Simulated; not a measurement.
## Cost against result

The pair of H₂S (SMILES S, atoms 1–3) and OCS (SMILES O=C=S, atoms 4–6), both closed shells, in one local arrangement (a lower one may exist), relaxed at PBE0-D4/def2-TZVP:

```json
{"atom": "S1", "x (Å)": "-0.7103", "y (Å)": "-0.5985", "z (Å)": "-1.7389"}
{"atom": "H2", "x (Å)": "-0.3637", "y (Å)": "0.6961", "z (Å)": "-1.6836"}
{"atom": "H3", "x (Å)": "0.5629", "y (Å)": "-0.9881", "z (Å)": "-1.9031"}
{"atom": "O4", "x (Å)": "0.4382", "y (Å)": "1.3710", "z (Å)": "1.1178"}
{"atom": "C5", "x (Å)": "0.1969", "y (Å)": "0.4077", "z (Å)": "1.7043"}
{"atom": "S6", "x (Å)": "-0.1240", "y (Å)": "-0.8880", "z (Å)": "2.5036"}
```

Interaction energies are counterpoise-corrected; the time is that of the whole pair.

Basis: as named in each row; cores frozen in the correlated methods. B3LYP uses VWN-RPA correlation. Extrapolation: Hartree–Fock as exp(−7.88 √X), correlation as X^−2.97.

Times are rough, for one single point on 4 threads of a shared host (Arm Neoverse V1).

The estimate by CCSD(T) at an estimated basis limit (MP2 extrapolated from triple and quadruple zeta, plus CCSD(T) − MP2 in triple zeta) is -1.27 kcal/mol.

| method | basis | time (s) | interaction energy (kcal/mol) | method less estimate |
| --- | --- | --- | --- | --- |
| HF | STO-3G | under 1 | 0.07 | 1.34 |
| PBE-D4 | STO-3G | under 1 | -1.17 | 0.10 |
| SPW92 | def2-SVP | under 1 | -1.49 | -0.22 |
| B3LYP-D4 | 6-31G | under 1 | -1.50 | -0.23 |
| PBE-D4 | def2-SVP | under 1 | -1.29 | -0.02 |
| PBE0-D4 | def2-SVP | under 1 | -1.32 | -0.05 |
| CCSD(T) | def2-SVP | under 1 | -0.22 | 1.06 |
| PBE-D4 | def2-TZVPPD | 1 | -1.48 | -0.20 |
| revPBE-D4 | def2-TZVPPD | 2 | -1.27 | 0.00 |
| BLYP-D4 | def2-TZVPPD | 2 | -1.26 | 0.01 |
| HSE06-D4 | def2-TZVPPD | 2 | -1.41 | -0.13 |
| wB97M-V | def2-SVP | 2 | -1.12 | 0.15 |
| B3LYP-D4 | def2-TZVPPD | 2 | -1.39 | -0.11 |
| PBE0-D4 | def2-TZVPPD | 2 | -1.41 | -0.14 |
| r2SCAN-D4 | def2-TZVPPD | 3 | -1.24 | 0.03 |
| B2PLYP | def2-TZVPPD | 4 | -0.42 | 0.85 |
| wB97X-V | def2-TZVPPD | 5 | -1.27 | 0.00 |
| B97M-V | def2-TZVPPD | 6 | -1.19 | 0.09 |
| wB97M-V | def2-TZVPPD | 6 | -1.25 | 0.02 |
| MP2 | def2-QZVPPD | 9 | -1.38 | -0.10 |
| CCSD(T) | def2-TZVPPD | 48 | -1.03 | 0.24 |

The T1 diagnostic stays at or below 0.021.
